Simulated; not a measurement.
# Molecular dynamics of F2H2Si

Input:

```yaml
crystal:
  periodic: [false, false, false]
  atoms:
    - { symbol: Si, position_ang: [-0.202224, -0.139951, 0.020069] }
    - { symbol: F, position_ang: [0.620937, 0.115655, 1.384582] }
    - { symbol: H, position_ang: [0.939919, -0.245408, -1.111279] }
    - { symbol: F, position_ang: [-1.027866, 1.206534, -0.543868] }
    - { symbol: H, position_ang: [-1.024899, -1.543092, -0.028348] }
basis:
  gaussian: { orbitals: STO-3G }
hamiltonian:
  xc: pbe
  dispersion: d4
md:
  timestep: 0.5
  n_steps: 100
  ensemble: nvt_langevin
  temperature: 300.0
  initial_velocities: maxwell_boltzmann
  seed: 429600
  friction: 0.05
  masses: [{ species: H, mass: 2.014 }]
```

Launched with:

```bash
$ dft run input.yaml --threads 1 --pin off --max-ram 2048MiB --backend cpu --events-out ev --progress --plain --runs-dir out
```

It goes on from the last frame of an earlier run, with new velocities.

Output, in part (one step line in 2, the closing report, with atoms numbered from 0):

```
md step     0: t =     0.00 fs  T =   240.0 K  F+E_penalty+E_count = -13163.67794655 eV  E_kin = 0.155112 eV  (20 SCF iters)
md step     2: t =     1.00 fs  T =   243.1 K  F+E_penalty+E_count = -13163.69963311 eV  E_kin = 0.157129 eV  (19 SCF iters)
md step     4: t =     2.00 fs  T =   276.7 K  F+E_penalty+E_count = -13163.77178934 eV  E_kin = 0.178845 eV  (19 SCF iters)
md step     6: t =     3.00 fs  T =   320.4 K  F+E_penalty+E_count = -13163.87316280 eV  E_kin = 0.207102 eV  (22 SCF iters)
md step     8: t =     4.00 fs  T =   422.4 K  F+E_penalty+E_count = -13163.97592303 eV  E_kin = 0.273019 eV  (21 SCF iters)
md step    10: t =     5.00 fs  T =   470.5 K  F+E_penalty+E_count = -13164.05849674 eV  E_kin = 0.304061 eV  (21 SCF iters)
md step    12: t =     6.00 fs  T =   547.8 K  F+E_penalty+E_count = -13164.10538104 eV  E_kin = 0.354021 eV  (21 SCF iters)
md step    14: t =     7.00 fs  T =   526.8 K  F+E_penalty+E_count = -13164.10403222 eV  E_kin = 0.340464 eV  (21 SCF iters)
md step    16: t =     8.00 fs  T =   470.7 K  F+E_penalty+E_count = -13164.06467985 eV  E_kin = 0.304217 eV  (21 SCF iters)
md step    18: t =     9.00 fs  T =   357.3 K  F+E_penalty+E_count = -13164.00793607 eV  E_kin = 0.230921 eV  (21 SCF iters)
md step    20: t =    10.00 fs  T =   287.8 K  F+E_penalty+E_count = -13163.97196171 eV  E_kin = 0.185999 eV  (21 SCF iters)
md step    22: t =    11.00 fs  T =   263.3 K  F+E_penalty+E_count = -13163.98918888 eV  E_kin = 0.170162 eV  (19 SCF iters)
md step    24: t =    12.00 fs  T =   289.6 K  F+E_penalty+E_count = -13164.06192287 eV  E_kin = 0.187184 eV  (21 SCF iters)
md step    26: t =    13.00 fs  T =   499.7 K  F+E_penalty+E_count = -13164.14071567 eV  E_kin = 0.322974 eV  (21 SCF iters)
md step    28: t =    14.00 fs  T =   550.8 K  F+E_penalty+E_count = -13164.18612254 eV  E_kin = 0.355988 eV  (21 SCF iters)
md step    30: t =    15.00 fs  T =   586.2 K  F+E_penalty+E_count = -13164.18297191 eV  E_kin = 0.378863 eV  (21 SCF iters)
md step    32: t =    16.00 fs  T =   463.9 K  F+E_penalty+E_count = -13164.13924450 eV  E_kin = 0.299837 eV  (21 SCF iters)
md step    34: t =    17.00 fs  T =   397.8 K  F+E_penalty+E_count = -13164.07625426 eV  E_kin = 0.257112 eV  (20 SCF iters)
md step    36: t =    18.00 fs  T =   289.9 K  F+E_penalty+E_count = -13164.01160702 eV  E_kin = 0.187367 eV  (21 SCF iters)
md step    38: t =    19.00 fs  T =   255.7 K  F+E_penalty+E_count = -13163.98065438 eV  E_kin = 0.165263 eV  (21 SCF iters)
md step    40: t =    20.00 fs  T =   256.0 K  F+E_penalty+E_count = -13163.98653595 eV  E_kin = 0.165458 eV  (21 SCF iters)
md step    42: t =    21.00 fs  T =   329.4 K  F+E_penalty+E_count = -13164.03065506 eV  E_kin = 0.212897 eV  (21 SCF iters)
md step    44: t =    22.00 fs  T =   534.3 K  F+E_penalty+E_count = -13164.11058911 eV  E_kin = 0.345333 eV  (21 SCF iters)
md step    46: t =    23.00 fs  T =   551.7 K  F+E_penalty+E_count = -13164.19621315 eV  E_kin = 0.356587 eV  (21 SCF iters)
md step    48: t =    24.00 fs  T =   580.2 K  F+E_penalty+E_count = -13164.24965602 eV  E_kin = 0.374951 eV  (21 SCF iters)
md step    50: t =    25.00 fs  T =   620.5 K  F+E_penalty+E_count = -13164.25743703 eV  E_kin = 0.401050 eV  (21 SCF iters)
md step    52: t =    26.00 fs  T =   595.5 K  F+E_penalty+E_count = -13164.20441626 eV  E_kin = 0.384885 eV  (21 SCF iters)
md step    54: t =    27.00 fs  T =   396.3 K  F+E_penalty+E_count = -13164.11095986 eV  E_kin = 0.256110 eV  (21 SCF iters)
md step    56: t =    28.00 fs  T =   239.0 K  F+E_penalty+E_count = -13164.02530798 eV  E_kin = 0.154493 eV  (19 SCF iters)
md step    58: t =    29.00 fs  T =   199.8 K  F+E_penalty+E_count = -13163.97341332 eV  E_kin = 0.129122 eV  (19 SCF iters)
md step    60: t =    30.00 fs  T =   184.2 K  F+E_penalty+E_count = -13163.99473176 eV  E_kin = 0.119063 eV  (18 SCF iters)
md step    62: t =    31.00 fs  T =   292.4 K  F+E_penalty+E_count = -13164.06747088 eV  E_kin = 0.188949 eV  (17 SCF iters)
md step    64: t =    32.00 fs  T =   399.2 K  F+E_penalty+E_count = -13164.14097763 eV  E_kin = 0.258004 eV  (21 SCF iters)
md step    66: t =    33.00 fs  T =   353.5 K  F+E_penalty+E_count = -13164.18898807 eV  E_kin = 0.228476 eV  (21 SCF iters)
md step    68: t =    34.00 fs  T =   259.9 K  F+E_penalty+E_count = -13164.20496274 eV  E_kin = 0.167956 eV  (22 SCF iters)
md step    70: t =    35.00 fs  T =   269.0 K  F+E_penalty+E_count = -13164.20108410 eV  E_kin = 0.173857 eV  (22 SCF iters)
md step    72: t =    36.00 fs  T =   212.8 K  F+E_penalty+E_count = -13164.18220770 eV  E_kin = 0.137536 eV  (18 SCF iters)
md step    74: t =    37.00 fs  T =   210.5 K  F+E_penalty+E_count = -13164.16238000 eV  E_kin = 0.136047 eV  (18 SCF iters)
md step    76: t =    38.00 fs  T =   187.8 K  F+E_penalty+E_count = -13164.16090323 eV  E_kin = 0.121355 eV  (20 SCF iters)
md step    78: t =    39.00 fs  T =   181.2 K  F+E_penalty+E_count = -13164.17191118 eV  E_kin = 0.117101 eV  (19 SCF iters)
md step    80: t =    40.00 fs  T =   186.9 K  F+E_penalty+E_count = -13164.19757036 eV  E_kin = 0.120815 eV  (19 SCF iters)
md step    82: t =    41.00 fs  T =   236.0 K  F+E_penalty+E_count = -13164.22413843 eV  E_kin = 0.152509 eV  (19 SCF iters)
md step    84: t =    42.00 fs  T =   268.2 K  F+E_penalty+E_count = -13164.24217683 eV  E_kin = 0.173325 eV  (18 SCF iters)
md step    86: t =    43.00 fs  T =   263.8 K  F+E_penalty+E_count = -13164.25119412 eV  E_kin = 0.170481 eV  (18 SCF iters)
md step    88: t =    44.00 fs  T =   227.8 K  F+E_penalty+E_count = -13164.24865080 eV  E_kin = 0.147222 eV  (18 SCF iters)
md step    90: t =    45.00 fs  T =   278.1 K  F+E_penalty+E_count = -13164.23319069 eV  E_kin = 0.179721 eV  (18 SCF iters)
md step    92: t =    46.00 fs  T =   208.6 K  F+E_penalty+E_count = -13164.21211428 eV  E_kin = 0.134830 eV  (18 SCF iters)
md step    94: t =    47.00 fs  T =   275.1 K  F+E_penalty+E_count = -13164.19463624 eV  E_kin = 0.177776 eV  (18 SCF iters)
md step    96: t =    48.00 fs  T =   190.2 K  F+E_penalty+E_count = -13164.18452188 eV  E_kin = 0.122950 eV  (18 SCF iters)
md step    98: t =    49.00 fs  T =   218.8 K  F+E_penalty+E_count = -13164.18974247 eV  E_kin = 0.141415 eV  (18 SCF iters)
md step   100: t =    50.00 fs  T =   288.1 K  F+E_penalty+E_count = -13164.20616977 eV  E_kin = 0.186169 eV  (21 SCF iters)
Total energy: -13164.20618207 eV, -483.7756541716 hartree
Atom 0 at    -0.144354    -0.183537    -0.042201 Å, force    -0.874321    -0.623473     1.293976 eV/Å
Atom 1 at     0.569024     0.109611     1.408263 Å, force     0.162220     0.080515     0.322532 eV/Å
Atom 2 at     0.858705    -0.573690    -0.956641 Å, force     0.926596    -0.272817    -1.117594 eV/Å
Atom 3 at    -0.970502     1.153778    -0.432589 Å, force    -0.311699     1.114913    -0.488175 eV/Å
Atom 4 at    -1.164373    -1.226407     0.098440 Å, force     0.097204    -0.299139    -0.010740 eV/Å
Dipole moment:     0.036296    -0.086120    -0.102657 e Å
```

The run went to its last step. A run of 0.05 ps of so small a system gives no equilibrium averages. Limits of this set-up: minimal basis.

The same pairs are bonded in the first frame and the last. Pairs count as bonded within 1.25 times the sum of covalent radii (0.12 Å more for H–H).

Last frame:

```xyz
5
Properties=species:S:1:pos:R:3
Si -0.144 -0.183 -0.042
F 0.569 0.110 1.408
H 0.859 -0.574 -0.957
F -0.971 1.154 -0.433
H -1.164 -1.226 0.098
```

The run took 41 s on 1 thread of Intel(R) Xeon(R) Platinum 8488C (Sapphire Rapids) (shared host), peak memory 0.091 GiB.
